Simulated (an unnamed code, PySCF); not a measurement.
Species: ammonia with 1 HF, sum formula NH4F, charge 0, multiplicity 1. 
Geometry from a B3LYP-D3(BJ)/def2-TZVP (unnamed code) optimisation:
```
N
H 1 1.0140
H 1 1.0140 2 107.87
H 1 1.0140 2 107.87 3 -116.29
H 1 1.6757 2 111.02 3 121.86
F 5 0.9622 2 155.10 1 -180.00
```
Charge 0, spin multiplicity 1.


Property: enthalpy of formation at 298 K (from the atomisation energy, B3LYP-D3(BJ)/def2-TZVP harmonic zero-point and thermal terms from PySCF, and the atoms' enthalpies of formation in the G2/97 table; no spin-orbit terms, and no core term in the frozen-core levels), in kcal/mol. Correlated levels leave the core frozen unless marked. Open shells are spin-unrestricted. Spin-orbit coupling is left out. No relativistic terms. The coupled-cluster limit lacks core correlation, which all-electron functionals hold. Basis-set limits of correlation are two-point, X^-3; Hartree-Fock from the larger set.

```
level                                program  enthalpy of formation at 298 K (kcal/mol)  minus last row
----------------------------  --------------  -----------------------------------------  --------------
HF/6-31G*                            unnamed                                       75.2           161.8
BHLYP-D4/def2-TZVPD          unnamed + dftd4                                      -67.9            18.7
TPSSh/def2-TZVPD                       PySCF                                      -82.4             4.2
r2SCAN0-D4/def2-TZVPD        unnamed + dftd4                                      -70.4            16.2
CAM-B3LYP/def2-TZVPD                 unnamed                                      -88.0            -1.4
B2PLYP/def2-TZVPD                    unnamed                                      -80.0             6.6
MP2/def2-TZVPPD                      unnamed                                      -80.2             6.4
MP2/def2-QZVPP                       unnamed                                      -86.3             0.3
CCSD(T)/6-31G                        unnamed                                        4.2            90.8
CCSD(T)/CBS(cc-pVTZ,cc-pVQZ)         unnamed                                      -86.6             0.0
```
